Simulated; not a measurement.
# HOMg, doublet: reading a ladder of total energies

Geometry: a point of a breathe scan, not a stationary point.

```yaml
atoms:
  - { symbol: O, position_ang: [0.0000, 0.0000, 0.5536] }
  - { symbol: Mg, position_ang: [0.0000, 0.0000, -3.0255] }
  - { symbol: H, position_ang: [0.0000, 0.0000, 2.4719] }
```

Basis 6-31G. Only valence electrons are correlated (noble-gas cores frozen), which leaves 9 electrons in 18 orbitals. Prefix R: restricted or restricted open-shell reference. The metal's outer-core shells are frozen, which leaves out core–valence correlation.

Full CI is exact within this basis and frozen core; it isn't the basis-set limit.

Runs differ by some tens of microhartree through their thresholds and, for an open shell, their frozen cores, so steps under 0.03 kcal/mol mean nothing.

| level | total energy (hartree) |
| --- | --- |
| RHF | -274.771377 |
| RMP2 | -274.923881 |
| RCCSD* | -274.977638 |
| RCCSD(T)* | -274.983005 |
| RCCSDT* | -274.983079 |
| RCCSDT(Q)* | -274.983926 |
| RCCSDTQ* | -274.983778 |
| full CI | -274.983800 |

Q: What is the correlation energy at full CI, and what share of it do RMP2 and RCCSDT recover?

A: E(corr) = -274.983800 − (-274.771377) = -0.212423 hartree = -5.780 eV. RMP2: -0.152504 / -0.212423 = 71.79 %. RCCSDT: -0.211702 / -0.212423 = 99.66 %.

Q: By how many kcal/mol does RCCSD(T) miss full CI (1 hartree = 627.509 kcal/mol), and which steps make up the rest?

A: -274.983005 − (-274.983800) = 0.000795 hartree = 0.50 kcal/mol. Steps: RCCSDT − RCCSD(T) = -0.05, RCCSDT(Q) − RCCSDT = -0.53, RCCSDTQ − RCCSDT(Q) = 0.09, full CI − RCCSDTQ = -0.01 kcal/mol. That is within 1 kcal/mol of the reference in this basis, which itself misses far more of the correlation at the basis-set limit.

An asterisk marks runs whose energy the program itself flagged as in doubt.

Run times: 23 timed runs behind this (inputs of 3 atoms) took 0.51 s to 3.6 min of wall time each (median 6 s), on one thread of Arm Neoverse V1. Of these: CCSD(T)/6-31G (2 runs), 2.4 to 4.6 s each; CCSDT(Q)/6-31G (2 runs), 9.5 to 12 s each; CCSDTQ/6-31G, 1.7 min. Launch command: `dft run in.yaml --threads 1 --pin off --events-out ev --progress --plain --max-ram 2393MiB`. The times give a sense of scale, and aren't a controlled comparison. The hosts were shared with other jobs. The program was a development build.
